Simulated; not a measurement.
**Benzene C6H6: lattice energy by level of theory**

No measured value is used here.

### Question
Put these levels in order of the lattice energy that they give for benzene C6H6, smallest first: HSE06-D3(BJ), PBE, r²SCAN, r²SCAN-D4.

### Answer
PBE (11 kJ/mol), r²SCAN (24 kJ/mol), r²SCAN-D4 (52 kJ/mol), HSE06-D3(BJ) (57 kJ/mol)

r²SCAN, PBE: the cell comes from a level without a dispersion term, which matters for the spacing of layers, chains or molecules. Values are at the level's own relaxed cell; HSE06-D3(BJ) at the r²SCAN-D4 cell. The program's density-functional and Hartree–Fock values are scalar-relativistic unless marked +SOC, with PAW data made under PBE.
